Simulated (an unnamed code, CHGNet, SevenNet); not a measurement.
**How the volume per atom of rutile MnO2 moves with the method**

No measured value is used here.

```
level (code)              value (Å³/atom)
------------------------  ---------------
CHGNet 0.3.0 (CHGNet)                9.78
SevenNet-0 (SevenNet)                9.74
SevenNet-l3i5 (SevenNet)             9.73
LDA (unnamed code)                         8.69
PBE (unnamed code)                         9.37
PBEsol (unnamed code)                      9.01
r²SCAN (unnamed code)                      9.16
```

Spin-polarised runs: LDA (opposed moments), PBE (opposed moments), PBEsol (opposed moments), r²SCAN (opposed moments). Cutoffs differ between the levels. The unnamed code's density-functional and Hartree–Fock values are scalar-relativistic unless marked +SOC, with PAW data made under PBE.

Machine-learned potentials (CHGNet 0.3.0, SevenNet-0, SevenNet-l3i5) are trained on PBE and PBE+U data, which may include this solid. Manganese oxides carry a U there, so the potentials' larger volumes aren't misses against the plain PBE row.

The unnamed code is an electronic-structure program.
